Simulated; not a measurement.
Born–Oppenheimer molecular dynamics of CH$_{6}$BF (9 atoms, charge 0, multiplicity 1). It starts at the highest image of a converged band, a first-order saddle point between two minima.

Method: UKS PBE0-D4/def2-SVP.

| Quantity | Value |
| --- | --- |
| ensemble | NVE (velocity Verlet) |
| time step | 0.5 fs |
| steps asked | 200 |
| starting velocities drawn for | 300 K |
| seed | 11988 |

First frame:

```xyz
9
Properties=species:S:1:pos:R:3
B -0.765 0.012 -0.444
C 0.675 -0.325 0.411
H -1.731 -0.262 0.224
H -0.677 -0.342 -1.593
H 0.212 0.970 0.071
F -0.574 1.637 -0.409
H 1.656 -0.161 -0.063
H 0.728 -0.123 1.491
H 0.475 -1.405 0.311
```

Q: What does the run give?

A: All steps were run.

* steps done: 200
* time covered: 100 fs
* mean temperature over the second half: 2160 K
* spread of the potential energy over the second half: 5.2 meV per atom
* mean potential energy of the second half above the start: -187.0 meV per atom

The conserved energy stayed within 0.17 meV per atom of its start (net change -0.036 meV per atom), so the integration is sound. The kinetic energy rose, since the run started high on the potential surface and went downhill. It ends in pieces (BFH2 + CH4), so much of that is their flight and rotation, not heat. A run of 0.1 ps of so small a system gives no equilibrium averages. The orbitals stay closed-shell, which can raise the energy where a bond breaks towards radicals; this wasn't checked here.

Q: What happens to the structure?

A: Between its relaxed ends the band would form B1–F6, C2–H5 and break B1–C2, H5–F6. These pairs go: B1–F6 1.64 → 1.33 Å, C2–H5 1.42 → 1.12 Å, B1–C2 1.71 → 6.03 Å, H5–F6 1.14 → 6.91 Å. In the last frame they stand as after the step (other bonds may differ from the relaxed reactants and products). It ends as BFH2 + CH4. Pairs count as bonded within 1.25 times the sum of covalent radii (0.12 Å more for H–H). This is one draw of velocities; another would differ in detail.

Q: How do temperature and energy run in time?

A: 
```tsv
time (fs)	T (K)	potential energy less start (eV)	conserved less start (meV/atom)
0.0	300	0.000	0.00
3.0	182	0.108	0.13
6.0	124	0.159	0.06
9.0	79	0.202	0.13
12.0	169	0.119	0.09
15.0	292	0.008	0.07
18.0	390	-0.081	0.10
21.0	581	-0.254	0.07
24.0	890	-0.533	0.05
27.0	1152	-0.770	0.07
30.0	1421	-1.014	-0.02
33.0	1646	-1.218	-0.01
36.0	1860	-1.411	0.03
39.0	2054	-1.587	0.02
42.0	2178	-1.699	0.03
45.0	2174	-1.695	0.07
48.0	2137	-1.661	0.06
51.0	2134	-1.659	0.06
54.0	2216	-1.733	0.02
57.0	2234	-1.750	0.00
60.0	2148	-1.672	0.08
63.0	2171	-1.693	0.03
66.0	2153	-1.676	0.10
69.0	2176	-1.697	0.03
72.0	2149	-1.672	0.07
75.0	2193	-1.713	0.00
78.0	2148	-1.672	0.01
81.0	2085	-1.614	0.09
84.0	2179	-1.700	0.03
87.0	2204	-1.722	0.09
90.0	2174	-1.696	0.00
93.0	2017	-1.552	0.13
96.0	2123	-1.649	0.01
99.0	2233	-1.749	0.01
```

The run took 4.2 min on 2 threads of Arm Neoverse V2 (shared host), peak memory 0.16 GiB.
